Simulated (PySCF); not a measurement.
**[HO2]− (hydroperoxide(1-)) at 6 levels**

Wanted: a comparison of 6 runs (B3LYP/def2-TZVPPD, M06-2X/def2-TZVPPD, TPSS/def2-TZVPPD, r2SCAN/def2-TZVPPD, revPBE/def2-TZVPPD, wB97M-V/def2-TZVPPD) of [HO2]− (hydroperoxide(1-)). 

The calculation is run with PySCF 2.14.0.

4 further runs of the same task are left out: 4 set aside as unsound or not needed.

### Step 1. Starting point

[HO2]−: 3 atoms, total charge -1, spin state singlet. SMILES: `[O-]O`. The O1–O2 distance was set to 1.923 Å, away from the relaxed value. At this shape a bond of the SMILES string is far longer than usual.

Bond lengths: O2–H3 0.961 Å. A long bond or contact: O1–O2 1.923 Å.

### Step 2. A single-point energy at B3LYP/def2-TZVPPD (run 1)

input.py

```python
from pyscf import gto, dft

mol = gto.M(
    atom=[
    ('O', (-0.392411, 1.467044, -0.050853)),
    ('O', (-0.242260, -0.445880, -0.180750)),
    ('H', (0.600030, -0.579720, 0.261570)),
],
    max_memory=1860,
    verbose=3,
    charge=-1,
    basis='def2-tzvppd',
    spin=0,
)

mf = dft.RKS(mol)
mf.xc = 'b3lyp'
mf.conv_tol = 1e-10
mf.grids.level = 5
mf.kernel()
if not mf.converged:
    mf = mf.newton().run(mf.mo_coeff, mf.mo_occ)

energy = mf.e_tot
print('Final energy', energy)
```

Run with:

```console
$ OMP_NUM_THREADS=1 python input.py
```

The log of the run:

```text
converged SCF energy = -150.98282905592
Final energy -150.9828290559199
```

Run time: 9.3 s. Hardware: 1 thread of Arm Neoverse V1, shared host; peak memory 0.46 GiB.

### Step 3. A single-point energy at M06-2X/def2-TZVPPD (run 2)

run.py

```python
from pyscf import gto, dft

mol = gto.M(
    atom=[
    ('O', (-0.392411, 1.467044, -0.050853)),
    ('O', (-0.242260, -0.445880, -0.180750)),
    ('H', (0.600030, -0.579720, 0.261570)),
],
    verbose=3,
    charge=-1,
    basis='def2-tzvppd',
    max_memory=1860,
)

mf = dft.RKS(mol, xc='m06-2x')
mf.grids.level = 5
mf.conv_tol = 1e-10
mf.kernel()
if not mf.converged:
    mf = mf.newton().run(mf.mo_coeff, mf.mo_occ)

e_final = mf.e_tot
print(f'total energy: {e_final:.8f} hartree')
```

Run with:

```console
$ OMP_NUM_THREADS=1 python run.py
```

The log of the run:

```text
converged SCF energy = -150.898663391121
total energy: -150.89866339 hartree
```

It took 20 s on 1 thread of Arm Neoverse V1, shared host; peak memory 0.53 GiB.

Runs 3 to 5 aren't shown in full; the table further down has their settings and results.

### Step 4. A single-point energy at wB97M-V/def2-TZVPPD (run 6)

calc.py

```python
from pyscf import gto, dft

mol = gto.Mole()
mol.atom = '''
O   -0.392411   1.467044  -0.050853
O   -0.242260  -0.445880  -0.180750
H    0.600030  -0.579720   0.261570
'''
mol.max_memory = 1860
mol.charge = -1
mol.basis = 'def2-tzvppd'
mol.spin = 0
mol.verbose = 3
mol.build()

mf = dft.RKS(mol)
mf.xc = 'wb97m-v'
mf.conv_tol = 1e-10
mf.nlcgrids.level = 1
mf.grids.level = 5
mf.kernel()
if not mf.converged:
    mf = mf.newton().run(mf.mo_coeff, mf.mo_occ)

e_tot = mf.e_tot
print(f'total energy: {e_tot:.8f} hartree')
```

Run with:

```console
$ OMP_NUM_THREADS=1 python calc.py
```

The log of the run:

```text
converged SCF energy = -150.927142430543
total energy: -150.92714243 hartree
```

It took 35 s on 1 thread of Arm Neoverse V1, shared host; peak memory 0.53 GiB.

### Step 5. Overview of the runs

```csv
run,level,nlc grid,energy (Eh),HOMO energy (eV),LUMO energy (eV),HOMO–LUMO gap (eV),wall time
1,B3LYP/def2-TZVPPD,–,-150.982829,-0.07,3.32,3.39,9.3 s
2,M06-2X/def2-TZVPPD,–,-150.898663,-2.14,4.52,6.66,20 s
3,TPSS/def2-TZVPPD,–,-150.999885,1.42,2.59,1.17,20 s
4,r2SCAN/def2-TZVPPD,–,-150.899330,1.20,2.68,1.48,17 s
5,revPBE/def2-TZVPPD,–,-150.945342,1.56,2.41,0.85,9.3 s
6,wB97M-V/def2-TZVPPD,1,-150.927142,-2.93,5.21,8.14,35 s
```

### Step 6. Results

| quantity | value |
| --- | --- |
| run 6: total energy | -150.92714 Eh |
| run 6: HOMO energy | -2.93 eV |
| run 6: LUMO energy | 5.21 eV |
| run 6: HOMO–LUMO gap (to an unbound level, set by the basis) | 8.14 eV |

The HOMO–LUMO gap runs from 0.85 eV (revPBE/def2-TZVPPD) to 8.14 eV (wB97M-V/def2-TZVPPD). The empty levels of an anion lie above zero and hang on the basis. Totals of different functionals can't be ranked against each other. In runs 3, 4, 5 the HOMO lies above zero, so the outermost electron may be held by the basis alone. All runs together took 1.9 min, the longest 35 s.
